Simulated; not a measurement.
Isomers

Structures of C$_{3}$H$_{4}$N (charge +1), singlet, relaxed at PBE0-D4/def2-TZVP (vibrations not checked; lower isomers may exist, and structures with a doubtful reference or unclear bonds are left out). Basis: def2-TZVPP; cores frozen in the correlated methods. B3LYP uses VWN-RPA correlation.

(1) Rank them by CCSD(T) energy, lowest first, and give each one's height above the lowest. Links in brackets join atoms within 1.22 times the sum of their covalent radii (1.1 for two metals). (An estimate is asked for; the value comes from the calculation.)
A.
C₃H₄N ([C][N][CH][CH3]), total charge +1
```
8
angstrom
C 0.3308 1.4073 -1.6172
N -0.0406 0.7838 -0.6615
C -0.4642 0.1299 0.3805
C 0.1095 -1.1022 0.8357
H 0.3887 -0.9581 1.8972
H -1.3076 0.5801 0.9128
H 0.9369 -1.4747 0.2388
H -0.7127 -1.8366 0.9260
```
B.
C₃H₄N ([CH2][CH][C][NH]), total charge +1
```
8
angstrom
C 0.1047 0.8011 -0.4846
N 0.6224 1.4949 -1.2295
C -0.5494 -0.0307 0.4340
C -0.0747 -1.2549 0.6911
H 1.0796 2.1060 -1.8866
H -1.4373 0.3876 0.8988
H 0.8150 -1.6466 0.2113
H -0.5858 -1.8928 1.4029
```
C.
C₃H₄N ([CH3][C]1[C][NH]1), total charge +1
```
8
angstrom
C -0.9757 0.2993 -0.1315
C 0.3291 0.0627 0.4191
C 1.5493 0.4057 1.1519
N 1.2762 -0.7923 0.5550
H -1.3867 -0.5552 -0.6661
H -0.9055 1.1853 -0.7783
H -1.6302 0.6115 0.6947
H 1.6320 -1.7355 0.3659
```

(2) Do PBE-D4, r2SCAN-D4, PBE0-D4, B3LYP-D4, wB97M-V, HF, MP2 give the same order? (Judge from chemistry; the calculation decides.)

T1 diagnostic: at most 0.018.

For scale, one of the runs: CCSD(T)/def2-TZVPP, 180 basis functions, launched by `dft run in.yaml --threads 2 --pin off --events-out ev --progress --plain --max-ram 4352MiB`. Hardware: 2 CPU threads of an Arm Neoverse V2, shared host. Wall time 41 s; peak host memory 1.8 GiB.

Answers

(1) By the calculation: B (0.000 eV), A (2.188 eV), C (3.076 eV). Heights count from the lowest.

(2) The calculation gives: All do.
